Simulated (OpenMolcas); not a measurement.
# C3H5F (allyl fluoride) at 6 levels

Wanted: a comparison of 6 runs (HF/3-21G, B2PLYP/def2-SVP, B3LYP/def2-SVP, M06-L/def2-SVP, PBE/def2-SVP, SVWN5/def2-SVP) of C3H5F (allyl fluoride). 

The calculation is run with OpenMolcas 26.06.

## Step 1: The molecule

C3H5F has 9 atoms, charge 0, and is taken as a singlet. As SMILES, `C=CCF`. Geometry: relaxed at PBE0-D4/def2-TZVP. This is one conformer, not always the lowest.

Bond lengths: C1–C2 1.324 Å, C2–C3 1.486 Å, C3–F4 1.387 Å, C1–H5 1.084 Å, C1–H6 1.086 Å, C2–H7 1.087 Å, C3–H8 1.096 Å, C3–H9 1.094 Å. Some angles: C1–C2–C3 123.6°, C2–C3–F4 110.3°, C1–C2–H7 120.6°, C3–C2–H7 115.9°, C2–C1–H5 121.7°, C2–C1–H6 121.3°, C2–C3–H8 111.1°, C2–C3–H9 111.2°, F4–C3–H8 106.9°, F4–C3–H9 108.2°.

## Step 2: Energy and forces at HF/3-21G (run 1)

File input.xyz:

```xyz
9

C     -0.578000     1.122500    -0.608000
C      0.352500     0.215400    -0.353400
C      0.200500    -0.852800     0.668500
F      0.430500    -2.098200     0.102300
H     -0.422500     1.909200    -1.336700
H     -1.531700     1.114000    -0.089100
H      1.299800     0.230700    -0.886500
H      0.929800    -0.730800     1.477200
H     -0.806800    -0.852300     1.094700
```

File mol.input:

```
* C3H5F Hartree-Fock

&GATEWAY
 BASLIB = $CurrDir
 COORD = input.xyz
 BASIS = 3-21G
 GROUP = NoSym

&SEWARD

&SCF
 THRESHOLDS = 1e-10 1e-07 1e-07 1e-05
 PRORBITALS = 1

&ALASKA
```

The basis set 3-21G is read from a file made from the Basis Set Exchange's data (not shown).

Run with:

```console
$ export MOLCAS_MEM=1860
$ pymolcas mol.input > mol.log
```

The program printed:

```text
--- Start Module: gateway ---
[...]
--- Stop Module: gateway /rc=_RC_ALL_IS_WELL_ ---
[...]
      Basis functions           46
[...]
--- Start Module: scf ---
[...]
       Convergence after  13 Iterations
[...]
::    Total SCF energy                               -214.7343659575
[...]
      Total spin, S                                     0.0000000000
[...]
      Total electronic charge=   32.000000
      Total            charge=   -0.000000
[...]
      Dipole Moment (debye):
      Origin of the operator (angstrom)=    0.1223   -0.5390   -0.0218
                   X= -3.3449E-01               Y=  2.1393E+00               Z=  7.5993E-01           Total=  2.2947E+00
      Quadrupole Moment (debye*angstrom):
[...]
--- Stop Module: scf /rc=_RC_ALL_IS_WELL_ ---
--- Start Module: alaska ---
[...]
 *              Molecular gradients               *
 **************************************************
  Irreducible representation: a
 ------------------------------------------------------------------------------------------
                              X                       Y                       Z
 ------------------------------------------------------------------------------------------
  C1               -4.84877649033244E-03    3.30625308977339E-03   -1.89861616023590E-03
  C2                8.85493053599973E-04   -1.55765366381687E-02    1.10285717515383E-02
  C3                5.98427668048207E-03   -6.65108897782929E-03   -2.13346063717168E-02
  F4               -4.31214291113458E-03    1.70642733105240E-02    8.66143707771672E-03
  H5                2.05775109703255E-03    6.11118023965007E-03   -5.51242231650662E-03
  H6               -6.86069605593742E-03   -1.09039199179045E-03    4.55585713223217E-03
  H7                8.48112933722334E-03    8.29880250880322E-04   -4.42659887573305E-03
  H8                7.51700279112955E-03   -1.70995965726983E-03    6.36997316698951E-03
[...]
--- Stop Module: alaska /rc=_RC_ALL_IS_WELL_ ---
[...]
```

It took 2.3 s on 1 thread of Arm Neoverse V1, shared host; peak memory 0.38 GiB.

## Step 3: A single-point energy at B2PLYP/def2-SVP (run 2)

File calc.inp:

```
* C3H5F Kohn-Sham DFT
&GATEWAY
BasLib=$CurrDir
Coord
9
angstrom
C       -0.578000       1.122500      -0.608000
C        0.352500       0.215400      -0.353400
C        0.200500      -0.852800       0.668500
F        0.430500      -2.098200       0.102300
H       -0.422500       1.909200      -1.336700
H       -1.531700       1.114000      -0.089100
H        1.299800       0.230700      -0.886500
H        0.929800      -0.730800       1.477200
H       -0.806800      -0.852300       1.094700
Basis=def2-SVP
Group=NoSym
&SEWARD
GridInput
Grid=UltraFine
End of Grid
&SCF
KSDFT=B2PLYP_SCF
Thresholds=1e-10 1e-07 1e-07 1e-05
PrOrbitals=0
&MBPT2
Frozen=4
```

The basis set def2-SVP is read from a file made from the Basis Set Exchange's data (not shown).

Run with:

```console
$ export MOLCAS_MEM=1860
$ pymolcas calc.inp > calc.log
```

The program printed:

```text
--- Start Module: gateway ---
[...]
--- Stop Module: gateway /rc=_RC_ALL_IS_WELL_ ---
[...]
      Basis functions           81
[...]
--- Start Module: scf ---
[...]
       Convergence after  15 Iterations
[...]
::    Total KS-DFT energy                            -216.5630328462
[...]
      Total spin, S                                     0.0000000000
[...]
      Total electronic charge=   32.000000
      Total            charge=   -0.000000
[...]
      Dipole Moment (debye):
      Origin of the operator (angstrom)=    0.1223   -0.5390   -0.0218
                   X= -2.8143E-01               Y=  1.8192E+00               Z=  6.6620E-01           Total=  1.9577E+00
      Quadrupole Moment (debye*angstrom):
[...]
--- Stop Module: scf /rc=_RC_ALL_IS_WELL_ ---
[...]
--- Start Module: mbpt2 ---
[...]
 ###    WARNING: MP2 implementation intended for RHF references only         ###
 ###############################################################################
MBPT2 WARNING: Reference function according to RunFile:KS-DFT
I'll assume you know what you're doing and continue
WARNING!
Default frozen orbitals as non valence orbitals is overwritten by user input.
Default values:   4
[...]
       Reference weight ( Cref**2 )         =        0.78628
::    Total MBPT2 energy                             -217.2766349635
[...]
      Total MBPT2 calculations                           0.20      0.23
--- Stop Module: mbpt2 /rc=_RC_ALL_IS_WELL_ ---
[...]
```

Run time: 26 s. Hardware: 1 thread of Arm Neoverse V1, shared host; peak memory 0.45 GiB.

## Step 4: Energy and gradient at B3LYP/def2-SVP (run 3)

File job.input:

```
>>> EXPORT MOLCAS_PRINT=2

&GATEWAY
  BASLIB=$CurrDir
  COORD
  9
  angstrom
  C       -0.578000       1.122500      -0.608000
  C        0.352500       0.215400      -0.353400
  C        0.200500      -0.852800       0.668500
  F        0.430500      -2.098200       0.102300
  H       -0.422500       1.909200      -1.336700
  H       -1.531700       1.114000      -0.089100
  H        1.299800       0.230700      -0.886500
  H        0.929800      -0.730800       1.477200
  H       -0.806800      -0.852300       1.094700
  BASIS=def2-SVP
  GROUP=NoSym

&SEWARD
  GRIDINPUT
  Grid=UltraFine
  End of Grid

&SCF
  KSDFT=B3LYP
  THRESHOLDS=1e-10 1e-07 1e-07 1e-05
  PRORBITALS=1 1

&ALASKA
```

The basis set def2-SVP is read from a file made from the Basis Set Exchange's data (not shown).

Run with:

```console
$ export MOLCAS_MEM=1860
$ pymolcas job.input > job.log
```

The program printed:

```text
--- Start Module: gateway ---
[...]
--- Stop Module: gateway /rc=_RC_ALL_IS_WELL_ ---
[...]
      Basis functions           81
[...]
--- Start Module: scf ---
[...]
       Convergence after  15 Iterations
[...]
::    Total KS-DFT energy                            -216.9721438164
[...]
      Total spin, S                                     0.0000000000
[...]
      Total electronic charge=   32.000000
      Total            charge=   -0.000000
[...]
      Dipole Moment (debye):
      Origin of the operator (angstrom)=    0.1223   -0.5390   -0.0218
                   X= -2.3532E-01               Y=  1.6487E+00               Z=  6.0156E-01           Total=  1.7707E+00
      Quadrupole Moment (debye*angstrom):
[...]
--- Stop Module: scf /rc=_RC_ALL_IS_WELL_ ---
[...]
--- Start Module: alaska ---
[...]
 *              Molecular gradients               *
 **************************************************
  Irreducible representation: a
 ------------------------------------------------------------------------------------------
                              X                       Y                       Z
 ------------------------------------------------------------------------------------------
  C1                3.83703295235360E-03   -4.85223004497559E-03    1.84014514991038E-03
  C2               -2.83802403021483E-03    3.80959793670053E-03   -2.78701408915683E-03
  C3               -1.63225038996173E-03    7.35488872989842E-03    4.20562522791990E-03
  F4               -7.33684856375483E-04    1.96853879619496E-03    8.97274142380944E-04
  H5               -6.18640171464124E-04   -5.13034106897159E-03    4.77189205316897E-03
  H6                5.99625707195850E-03   -3.94065017183198E-04   -3.02138950833086E-03
  H7               -5.87984396121621E-03    2.19599014927463E-04    3.08565493418156E-03
  H8               -3.86649023597174E-03   -1.85466300841697E-03   -5.46160622117364E-03
[...]
--- Stop Module: alaska /rc=_RC_ALL_IS_WELL_ ---
[...]
```

It took 35 s on 1 thread of Arm Neoverse V1, shared host; peak memory 0.45 GiB.

Runs 4 to 5 aren't shown in full; the table further down has their settings and results.

## Step 5: Energy and gradient at SVWN5/def2-SVP (run 6)

File struct.xyz:

```xyz
9

C     -0.578000     1.122500    -0.608000
C      0.352500     0.215400    -0.353400
C      0.200500    -0.852800     0.668500
F      0.430500    -2.098200     0.102300
H     -0.422500     1.909200    -1.336700
H     -1.531700     1.114000    -0.089100
H      1.299800     0.230700    -0.886500
H      0.929800    -0.730800     1.477200
H     -0.806800    -0.852300     1.094700
```

File job.inp:

```
&GATEWAY
 BASLIB = $CurrDir
 COORD = struct.xyz
 BASIS = def2-SVP
 GROUP = NoSym

&SEWARD
 GRIDINPUT
 Grid=UltraFine
 End of Grid

&SCF
 KSDFT = SVWN5
 THRESHOLDS = 1e-10 1e-07 1e-07 1e-05
 PRORBITALS = 0

&ALASKA
```

The basis set def2-SVP is read from a file made from the Basis Set Exchange's data (not shown).

Run with:

```console
$ export MOLCAS_MEM=1860
$ pymolcas job.inp > job.log
```

The program printed:

```text
--- Start Module: gateway ---
[...]
--- Stop Module: gateway /rc=_RC_ALL_IS_WELL_ ---
[...]
      Basis functions           81
[...]
--- Start Module: scf ---
[...]
       Convergence after  15 Iterations
[...]
::    Total KS-DFT energy                            -215.2255424034
[...]
      Total spin, S                                     0.0000000000
[...]
      Total electronic charge=   32.000000
      Total            charge=   -0.000000
[...]
      Dipole Moment (debye):
      Origin of the operator (angstrom)=    0.1223   -0.5390   -0.0218
                   X= -2.0273E-01               Y=  1.5606E+00               Z=  5.8070E-01           Total=  1.6775E+00
      Quadrupole Moment (debye*angstrom):
[...]
--- Stop Module: scf /rc=_RC_ALL_IS_WELL_ ---
[...]
--- Start Module: alaska ---
[...]
 *              Molecular gradients               *
 **************************************************
  Irreducible representation: a
 ------------------------------------------------------------------------------------------
                              X                       Y                       Z
 ------------------------------------------------------------------------------------------
  C1               -8.06809910096185E-04   -1.08653863698294E-04    2.60154276225499E-04
  C2                3.78293661108131E-03    1.07059282439165E-02   -1.23990340978728E-02
  C3               -5.93257324699759E-03    1.21863234014459E-02    2.25377536204920E-02
  F4                7.15382448416513E-04   -8.04755797610390E-03   -2.72334821371967E-03
  H5               -1.93887334438470E-03   -9.84432878616603E-03    9.34969023654109E-03
  H6                1.18946152547590E-02    4.24441866617942E-04   -6.88359580061526E-03
  H7               -1.20303140625673E-02    4.71587998309320E-04    6.43468362147237E-03
  H8               -8.44956948400055E-03   -3.49600098099379E-03   -1.04838615464269E-02
[...]
--- Stop Module: alaska /rc=_RC_ALL_IS_WELL_ ---
[...]
```

Run time: 25 s. Hardware: 1 thread of Arm Neoverse V1, shared host; peak memory 0.45 GiB.

## Step 6: Overview of the runs

| run | level | task | frozen core orbitals | energy (Eh) | dipole moment (D) | HOMO energy (eV) | LUMO energy (eV) | wall time |
| --- | --- | --- | --- | --- | --- | --- | --- | --- |
| 1 | HF/3-21G | gradient | – | -214.734366 | 2.29 | -10.52 | 4.43 | 2.3 s |
| 2 | B2PLYP/def2-SVP | energy | 4 | -216.755705 | 1.96 | -8.91 | 1.56 | 26 s |
| 3 | B3LYP/def2-SVP | gradient | – | -216.972144 | 1.77 | -7.70 | -0.21 | 35 s |
| 4 | M06-L/def2-SVP | gradient | – | -216.936549 | 1.75 | -6.98 | -0.87 | 45 s |
| 5 | PBE/def2-SVP | gradient | – | -216.709411 | 1.62 | -6.73 | -1.07 | 31 s |
| 6 | SVWN5/def2-SVP | gradient | – | -215.225542 | 1.68 | -6.88 | -1.29 | 25 s |

## Step 7: What came out

```
                       quantity          value
            run 6: total energy  -215.22554 Eh
           run 6: dipole moment         1.68 D
             run 6: HOMO energy       -6.88 eV
             run 6: LUMO energy       -1.29 eV
           run 6: HOMO–LUMO gap        5.59 eV
run 6: largest force on an atom     1.352 eV/Å
```

What this shows: The dipole moment (its size) runs from 1.62 D (PBE/def2-SVP) to 2.29 D (HF/3-21G). The two ends differ in method and basis. The HOMO–LUMO gap runs from 5.59 eV (SVWN5/def2-SVP) to 14.95 eV (HF/3-21G). For B2PLYP the log adds the whole second-order term; the table takes 0.27 of it, as the functional is defined. Totals of different functionals can't be ranked against each other. All runs together took 2.7 min, the longest 45 s.
